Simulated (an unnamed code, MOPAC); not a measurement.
Molecule: C2H4N, net charge 0, doublet state. SMILES: C1C[N]1

Atoms: C1, N2, C3, H4, H5, H6, H7. Bonds: C1-N2, C1-C3, C1-H4, C1-H6, N2-C3, C3-H5, C3-H7.

Bond lengths (Å) and angles (degrees) optimised at PM3 with MOPAC; MNDO with MOPAC; HF/STO-3G with the unnamed code; HF/3-21G with the unnamed code; HF/6-31G* with the unnamed code; PBE/6-31G* with the unnamed code, each started from the B3LYP-D3(BJ)/def2-TZVP structure (unnamed code) of the last column. A row stands for all coordinates that are equal there. 6-31G* holds six Cartesian d functions. No wavenumbers were computed at MNDO, HF/STO-3G, PBE/6-31G*, so these may be saddle points.

```tsv
coordinate	PM3	MNDO	HF/STO-3G	HF/3-21G	HF/6-31G*	PBE/6-31G*	B3LYP-D3(BJ)/def2-TZVP
C1-N2	1.456	1.463	1.498	1.520	1.448	1.467	1.455
C1-C3	1.493	1.514	1.486	1.481	1.464	1.482	1.474
C1-H4	1.099	1.100	1.084	1.071	1.077	1.099	1.086
N2-C1-C3	59.1	58.8	60.3	60.8	59.6	59.7	59.6
C1-N2-C3	61.7	62.3	59.5	58.3	60.7	60.6	60.9
N2-C1-H4	117.6	117.7	116.2	114.7	115.4	115.8	115.7
C3-C1-H4	121.5	121.1	119.3	119.2	119.9	120.3	120.1
H4-C1-H6	110.5	111.2	114.6	116.0	114.8	113.9	114.3
```

Mean signed difference of all 7 bond lengths from B3LYP-D3(BJ)/def2-TZVP: PM3 0.010 Å, MNDO 0.016 Å, HF/STO-3G 0.013 Å, HF/3-21G 0.011 Å, HF/6-31G* -0.009 Å, PBE/6-31G* 0.012 Å.
